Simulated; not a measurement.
Molecule: C7H13, net charge 0, doublet state. It need not be the lowest isomer of its formula. 
Geometry from a B3LYP-D3(BJ)/def2-TZVP optimisation:
```
C
C 1 1.5041
C 2 1.3797 1 127.55
C 3 1.3815 2 124.71 1 -180.00
H 4 1.0806 3 121.39 2 180.00
H 4 1.0829 5 117.48 3 -180.00
H 3 1.0851 2 118.15 1 0.00
H 2 1.0879 3 117.49 7 -180.00
C 1 1.5313 2 112.84 8 180.00
H 9 1.0914 1 109.96 2 180.00
H 9 1.0914 10 107.78 1 -121.70
H 9 1.0914 10 107.78 11 -116.59
C 1 1.5420 2 108.42 8 58.91
H 13 1.0912 1 110.86 2 63.16
H 13 1.0918 14 108.03 1 121.81
H 13 1.0927 14 108.34 15 116.79
C 1 1.5420 2 108.42 8 -58.91
H 17 1.0912 1 110.86 2 -63.16
H 17 1.0918 18 108.03 1 -121.81
H 17 1.0927 18 108.34 19 -116.79
```
Charge 0, spin multiplicity 2.
Markedly spin-contaminated UHF reference, which strains HF, MP2 and, less, CCSD(T): C=C[CH]C(C)(C)C.

Property: enthalpy of formation at 298 K (from the atomisation energy, B3LYP-D3(BJ)/def2-TZVP harmonic zero-point and thermal terms from the program, and the atoms' enthalpies of formation in the G2/97 table; no spin-orbit terms, and no core term in the frozen-core levels), in kcal/mol. Cores are frozen in the correlated levels unless marked. Open shells are spin-unrestricted. Spin-orbit coupling is left out. Non-relativistic. The coupled-cluster limit lacks core correlation, which all-electron functionals hold. CBS marks a two-point X^-3 extrapolation of the correlation energy; Hartree-Fock from the larger set. The bracket is a focal-point correction in the basis named.

```
level        program  enthalpy of formation at 298 K (kcal/mol)
-----------  -------  -----------------------------------------
HF/STO-3G    unnamed                                      132.3
PBE0/STO-3G  unnamed                                     -369.9
```

Problem. What does RI-MP2/CBS(cc-pVTZ,cc-pVQZ)+[CCSD(T)-MP2]/cc-pVTZ give?

Solution. 18.1 kcal/mol
